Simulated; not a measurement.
A nudged elastic band was laid between two geometries of C3H2F (6 atoms, charge -1, multiplicity 1).

All numbers below come from RKS PBE-D4/6-31G*.

* movable images: 3
* climbing image: no
* spring: 5.0 eV/Å²
* optimiser: quadratic models (default)
* start path: through a guess of the saddle point
* force threshold: 0.05 eV/Å
* iteration limit: 60
* end points: relaxed

Initial state:

```xyz
6
Properties=species:S:1:pos:R:3
C -0.532 0.916 -0.044
C 0.060 -0.292 0.015
C 0.326 -1.583 0.086
F 1.717 -1.963 0.084
H -0.803 1.408 -0.996
H -0.768 1.513 0.856
```

Final state:

```xyz
6
Properties=species:S:1:pos:R:3
C -0.566 0.895 -0.042
C 0.232 -0.188 0.008
C 1.254 -1.022 0.041
F 0.944 -2.429 0.119
H -0.946 1.319 -0.989
H -0.918 1.425 0.862
```

Problem. Which bonds break or form, and what moves?

Solution. No bond is made or broken.  The two ends are copies of one structure, up to a mirror image or an exchange of like atoms.

Problem. Give the energies along the band, and the barrier.

Solution. The run converged. The highest image is number 2 of 0 to 4, 21.2 kcal/mol above the ends, which have the same energy within 2 meV. No image climbed, so the highest image needn't sit at the top of the path. So few images can step over the top or miss a turn of the path. Limits of this set-up: an anion without diffuse functions, the dipole of an ion depends on the origin.

| image | path coordinate (Å) | energy (kcal/mol) |
| --- | --- | --- |
| 0 | 0.00 | 0.0 |
| 1 | 0.45 | 11.9 |
| 2 | 0.91 | 21.2 |
| 3 | 1.36 | 4.3 |
| 4 | 1.82 | 0.0 |

Problem. What is the geometry of the highest image?

Solution. 
```xyz
6
Properties=species:S:1:pos:R:3:forces:R:3
C -0.819 0.876 0.020 -0.09 -0.06 0.03
C -0.008 -0.271 0.059 -0.20 -0.15 0.10
C 0.827 -1.201 0.049 1.03 0.70 -0.43
F 1.482 -2.383 0.143 -0.64 -0.39 0.25
H -0.966 1.301 -0.993 -0.05 -0.05 0.02
H -0.517 1.679 0.722 -0.04 -0.05 0.03
```

Time of the run: 43 s on 1 thread of Arm Neoverse V2, with other jobs on the host, peak memory 0.11 GiB.
